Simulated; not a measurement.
An input meant for diborane mono Cl (B₂H₅Cl) (charge 0, singlet).

```yaml
crystal:
  periodic: [false, false, false]
  atoms:
    - {symbol: B, position_ang: [-1.129871, -0.188404, 1.099181]}
    - {symbol: Cl, position_ang: [-0.265625, -1.555409, 4.041052]}
    - {symbol: H, position_ang: [-3.282588, 0.415032, 0.778118]}
    - {symbol: H, position_ang: [0.368976, 1.774056, 0.504593]}
    - {symbol: B, position_ang: [1.097722, 0.287729, -1.328810]}
    - {symbol: H, position_ang: [0.349246, 1.219409, -3.247630]}
    - {symbol: H, position_ang: [3.246202, -0.321757, -0.991941]}
    - {symbol: H, position_ang: [-0.384062, -1.630655, -0.854565]}
basis:
  gaussian: {orbitals: def2-mTZVPP}
hamiltonian: {xc: {name: BHLYP}}
output: {forces: true}
```

```sh
$ dft run in.yaml --threads 4 --pin off --events-out ev --progress --plain --max-ram 3916MiB
```

Output, abridged:

```
Functional definition: BHLYP
822 factors; integrals over basis functions are off by at most 3.8e-4 eV
mean field evaluation 1: about -13927.2902 eV, gradient 2.5e1 eV
mean field evaluation 2: about -13752.2626 eV, gradient 1.2e2 eV
mean field evaluation 4: about -13929.8095 eV, gradient 1.2e1 eV
mean field evaluation 8: about -13931.3012 eV, gradient 5.2e-1 eV
mean field evaluation 16: about -13931.3003 eV, gradient 1.0e-2 eV
mean field -13931.30030950 eV, -511.9658433996 hartree, gradient 5.4e-5 eV, S^2 0.000000; 2 other end points of the search recorded, 0 dependent functions left out
reference -13931.30054061 eV, -511.9658518928 hartree; 16, 16 occupied and 74, 74 virtual orbitals, 822 factors
Total energy: -13931.30054061 eV, -511.9658518928 hartree
Atom 0 at    -1.129871    -0.188404     1.099181 Å, force    -0.635586     0.548964    -1.022719 eV/Å
Atom 1 at    -0.265625    -1.555409     4.041052 Å, force    -0.342003     0.583921    -1.271595 eV/Å
Atom 2 at    -3.282588     0.415032     0.778118 Å, force     2.415490    -0.712708     0.449299 eV/Å
Atom 3 at     0.368976     1.774056     0.504593 Å, force    -0.318325    -1.866441    -0.667564 eV/Å
Atom 4 at     1.097722     0.287729    -1.328810 Å, force     0.381160     0.094063    -0.453770 eV/Å
Atom 5 at     0.349246     1.219409    -3.247630 Å, force     0.807078    -1.168099     2.479392 eV/Å
Atom 6 at     3.246202    -0.321757    -0.991941 Å, force    -2.798529     0.738438    -0.299049 eV/Å
Atom 7 at    -0.384062    -1.630655    -0.854565 Å, force     0.490714     1.781861     0.786005 eV/Å
Dipole moment:    -0.054909     0.559374    -1.369433 e Å
```

Problem. Something in this input is off. What?

Solution. The coordinates are in bohr but typed as ångström. The calculation finished and met its thresholds. The result belongs to that input, not to the species as meant.

Cost: the calculation behind this (8 atoms in its input) took 0.95 s of wall time on 4 threads of Arm Neoverse V1. The host was shared, so the time is rough. The program was a development build.
